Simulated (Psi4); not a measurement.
**CH3LiO (SMILES [Li][O]C) at M06-2X/def2-TZVP**

What is the vertical ionisation energy of CH3LiO at M06-2X/def2-TZVP? 

Program for the calculation: Psi4 1.11.

4 further runs of the same task are left out: 2 that didn't finish, 2 set aside as unsound or not needed.

## Step 1: The structure to begin with

CH3LiO has 6 atoms, charge 0, and is taken as a singlet. SMILES: `[Li][O]C`. The shape is that of a PBE0-D4/def2-TZVP optimisation.

Bond lengths: Li1–O2 1.576 Å, O2–C3 1.366 Å, C3–H4 1.105 Å, C3–H5 1.105 Å, C3–H6 1.105 Å. Angles: Li1–O2–C3 180.0°, O2–C3–H4 112.7°, O2–C3–H5 112.7°, O2–C3–H6 112.7°, H4–C3–H5 106.1°, H4–C3–H6 106.1°, H5–C3–H6 106.1°.

## Step 2: Energy and forces at M06-2X/def2-TZVP

input.json reads:

```json
{
  "schema_name": "qcschema_input",
  "schema_version": 1,
  "molecule": {
    "schema_name": "qcschema_molecule",
    "schema_version": 2,
    "symbols": ["Li", "O", "C", "H", "H", "H"],
    "geometry": [-3.47596223, -1.91882791, -2.34439423, -1.21944027, -0.69107284, -0.83752662, 0.73604833, 0.37322091, 0.46808516, 1.94358332, -1.04747519, 1.40973569, 2.00632223, 1.49288364, -0.75494559, 0.0890061, 1.67051789, 1.97192921],
    "molecular_charge": 0,
    "molecular_multiplicity": 1,
    "fix_symmetry": "c1",
    "fix_com": true,
    "fix_orientation": true
  },
  "driver": "gradient",
  "model": {
    "method": "m06-2x",
    "basis": "def2-TZVP"
  },
  "keywords": {
    "reference": "rks",
    "puream": true,
    "e_convergence": 1e-09,
    "d_convergence": 1e-08,
    "scf_type": "pk",
    "dft_radial_points": 99,
    "dft_spherical_points": 590,
    "scf_properties": ["MAYER_INDICES", "QUADRUPOLE", "MULLIKEN_CHARGES"]
  }
}
```

Started as:

```console
$ psi4 --qcschema input.json -n 1 --memory 1600MB
```

stdout:

```text
[...]
  Running in c1 symmetry.
[...]
  Nuclear repulsion =   46.923074340394137
[...]
  Multiplicity = 1
[...]
  Nalpha       = 10
  Nbeta        = 10
[...]
    Number of basis functions: 94
[...]
   @RKS iter   1:  -122.39813022971963   -4.17082e-01   8.35073e-03 ADIIS/DIIS
[...]
   @RKS iter  11:  -122.66932970577099   -1.74225e-11   7.68506e-09 DIIS
[...]
  @RKS Final Energy:  -122.66932970577099
   => Energetics <=
    Nuclear Repulsion Energy =             46.9230743403941375
    One-Electron Energy =                -260.9679552168386181
    Two-Electron Energy =                  99.5958231436610788
    DFT Exchange-Correlation Energy =      -8.2202719729875717
    Empirical Dispersion Energy =           0.0000000000000000
    VV10 Nonlocal Energy =                  0.0000000000000000
    Total Energy =                       -122.6693297057709913
[...]
 Multipole Moments:
 ------------------------------------------------------------------------------------
     Multipole            Electronic (a.u.)      Nuclear  (a.u.)        Total (a.u.)
 ------------------------------------------------------------------------------------
 L = 1.  Multiply by 2.5417464519 to convert [e a0] to [Debye]
 Dipole X            :         10.1731730          -11.7282072           -1.5550343
 Dipole Y            :          6.0837444           -6.9298146           -0.8460702
 Dipole Z            :          7.2597228           -8.2981654           -1.0384425
 Magnitude           :                                                    2.0523960
 L = 2.  Multiply by 1.3450342976 to convert [e a0^2] to [Debye ang]
 Quadrupole XX       :        -62.6704402           59.2045868           -3.4658533
 Quadrupole XY       :        -24.8204787           29.5073848            4.6869061
[...]
  Mulliken Charges: (a.u.)
   Center  Symbol    Alpha    Beta     Spin     Total
       1    LI     1.12261  1.12261  0.00000  0.75477
       2     O     4.43589  4.43589  0.00000 -0.87178
       3     C     3.07093  3.07093  0.00000 -0.14187
       4     H     0.45685  0.45685  0.00000  0.08629
       5     H     0.45686  0.45686  0.00000  0.08629
       6     H     0.45686  0.45686  0.00000  0.08629
   Total alpha = 10.00000, Total beta = 10.00000, Total charge =  0.00000
  Mayer Bond Indices:
[...]
  -Total Gradient:
     Atom            X                  Y                   Z
    ------   -----------------  -----------------  -----------------
       1        0.000399698797     0.000218314575     0.000266285220
       2        0.002105695774     0.001140645456     0.001406887787
       3       -0.005056348028    -0.002734382208    -0.003389538037
       4        0.001386921093    -0.000953376934     0.001049693575
       5        0.001439267497     0.001122042011    -0.000726493608
       6       -0.000135451685     0.001275338893     0.001498155352
[...]
```

The result, in JSON:

```text
{
 "driver": "gradient",
 "model": {
  "method": "m06-2x",
  "basis": "def2-TZVP"
 },
 "success": true,
 "return_result": [0.0003996987969604321, 0.00021831457478639453, 0.0002662852202131062, 0.0021056957737846174, 0.001140645455514299, 0.0014068877868187377, -0.005056348028051615, -0.0027343822076913403, -0.003389538036684639, 0.0013869210933028925, -0.0009533769341345255, 0.0010496935753309192, 0.0014392674974998895, 0.001122042011055445, -0.0007264936084281151, -0.00013545168455776982, 0.0012753388928977913, 0.0014981553521947466],
 "properties": {
  "calcinfo_nbasis": 94,
  "calcinfo_nmo": 94,
  "calcinfo_nalpha": 10,
  "calcinfo_nbeta": 10,
  "calcinfo_natom": 6,
  "nuclear_repulsion_energy": 46.92307434039414,
  "return_energy": -122.66932970577099,
  "return_gradient": [0.0003996987969604321, 0.00021831457478639453, 0.0002662852202131062, 0.0021056957737846174, 0.001140645455514299, 0.0014068877868187377, -0.005056348028051615, -0.0027343822076913403, -0.003389538036684639, 0.0013869210933028925, -0.0009533769341345255, 0.0010496935753309192, 0.0014392674974998895, 0.001122042011055445, -0.0007264936084281151, -0.00013545168455776982, 0.0012753388928977913, 0.0014981553521947466],
  "scf_one_electron_energy": -260.9679552168386,
  "scf_two_electron_energy": 99.59582314366108,
  "scf_xc_energy": -8.220271972987572,
  "scf_dipole_moment": [-1.5550342504626187, -0.8460702377378233, -1.0384425348576087],
  "scf_total_energy": -122.66932970577099,
  "scf_total_gradient": [0.0003996987969604321, 0.00021831457478639453, 0.0002662852202131062, 0.0021056957737846174, 0.001140645455514299, 0.0014068877868187377, -0.005056348028051615, -0.0027343822076913403, -0.003389538036684639, 0.0013869210933028925, -0.0009533769341345255, 0.0010496935753309192, 0.0014392674974998895, 0.001122042011055445, -0.0007264936084281151, -0.00013545168455776982, 0.0012753388928977913, 0.0014981553521947466],
  "scf_iterations": 11
 }
}
```

Run time: 60 s. Hardware: 1 thread of Intel Xeon Platinum 8259CL at 2.50GHz (Skylake/Cascade Lake), shared host; peak memory 0.87 GiB.

## Step 3: The doublet cation: the energy at UM06-2X/def2-TZVP

input.in reads:

```
memory 1600 MB

molecule m {
  1 2
  Li    -1.839400    -1.015400    -1.240600
  O     -0.645300    -0.365700    -0.443200
  C      0.389500     0.197500     0.247700
  H      1.028500    -0.554300     0.746000
  H      1.061700     0.790000    -0.399500
  H      0.047100     0.884000     1.043500
  units angstrom
  symmetry c1
}

set basis def2-TZVP
set reference uks
set puream true
set e_convergence 1e-09
set d_convergence 1e-08
set scf_type pk
set dft_radial_points 99
set dft_spherical_points 590
set maxiter 200

result, w = energy('m06-2x', return_wfn=True)
```

Started as:

```console
$ psi4 -n 1 input.in input.out
```

input.out:

```text
[...]
  Running in c1 symmetry.
[...]
  Nuclear repulsion =   46.923074339974683
[...]
  Multiplicity = 2
[...]
  Nalpha       = 10
  Nbeta        = 9
[...]
    Number of basis functions: 94
[...]
   @UKS iter   1:  -122.27275942016635   -2.91711e-01   4.67093e-03 DIIS/ADIIS
[...]
   @UKS iter  29:  -122.36448311964766   -1.82439e-10   8.89607e-09 DIIS
[...]
   @S^2 Observed:                7.548696031E-01
[...]
    Orbital Energies [Eh]
    ---------------------
    Alpha Occupied:
       1A    -19.920225     2A    -10.794586     3A     -2.406178
       4A     -1.402848     5A     -0.989570     6A     -0.792830
       7A     -0.784474     8A     -0.756211     9A     -0.631807
      10A     -0.598981
    Alpha Virtual:
      11A     -0.197705    12A     -0.127787    13A     -0.123553
      14A     -0.107649    15A     -0.048299    16A     -0.021215
      17A     -0.009543    18A     -0.004583    19A      0.012972
      20A      0.077988    21A      0.079415    22A      0.180982
      23A      0.235069    24A      0.266065    25A      0.273723
[...]
  @UKS Final Energy:  -122.36448311964766
   => Energetics <=
    Nuclear Repulsion Energy =             46.9230743399746828
    One-Electron Energy =                -254.6709069979384594
    Two-Electron Energy =                  93.4339981358718887
    DFT Exchange-Correlation Energy =      -8.0506485975557602
    Empirical Dispersion Energy =           0.0000000000000000
    VV10 Nonlocal Energy =                  0.0000000000000000
    Total Energy =                       -122.3644831196476588
[...]
 Multipole Moments:
 ------------------------------------------------------------------------------------
     Multipole            Electronic (a.u.)      Nuclear  (a.u.)        Total (a.u.)
 ------------------------------------------------------------------------------------
 L = 1.  Multiply by 2.5417464519 to convert [e a0] to [Debye]
 Dipole X            :         -5.8641768            4.5671019           -1.2970749
 Dipole Y            :         -3.2500644            2.4853585           -0.7647060
 Dipole Z            :         -3.8591604            3.0495374           -0.8096231
 Magnitude           :                                                    1.7095812
[...]
```

It took 2.2 min on 1 thread of Intel Xeon Platinum 8259CL at 2.50GHz (Skylake/Cascade Lake), shared host; peak memory 0.86 GiB.

## Step 4: Outcome

At M06-2X/def2-TZVP:

| quantity | value |
| --- | --- |
| singlet CH3LiO: total energy | -122.66933 Eh |
| singlet CH3LiO: dipole moment | 5.22 D |
| singlet CH3LiO: HOMO energy | -7.17 eV |
| singlet CH3LiO: LUMO energy | -0.90 eV |
| singlet CH3LiO: HOMO–LUMO gap | 6.27 eV |
| singlet CH3LiO: largest force on an atom | 0.343 eV/Å |
| doublet cation: total energy | -122.36448 Eh |
| doublet cation: HOMO energy (highest over α and β) | -15.76 eV |
| doublet cation: LUMO energy (lowest over α and β) | -9.46 eV |
| doublet cation: ⟨S²⟩ | 0.755 |
| vertical ionisation energy (to the doublet cation) | 8.295 eV |

The vertical ionisation energy comes to 8.30 eV (191 kcal/mol). The largest force (singlet CH3LiO) is 0.34 eV/Å: the shape isn't a stationary point for this species at this level. The negative HOMO energy of the first species, 7.17 eV, lies 1.12 eV below that difference.
